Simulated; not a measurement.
# Rock-salt SrS

Level of theory: PBE (PAW).

Run with plane-wave cutoff 500 eV, 6×6×1 k mesh (along the axes of the cell as run), gaussian smearing 0.02 eV, scalar-relativistic PAW data made under PBE.

Cell: relaxed at this level.

```
Property                             Result
--------------------------------  ---------
surface energy of the (110) face  0.82 J/m²
ionisation potential of the slab    4.15 eV
```

The slab of 16 atoms is relaxed and unreconstructed.

Computed values are for the static lattice.

Cost on a shared machine: around 9 core-minutes (rough).

The program is an electronic-structure code.
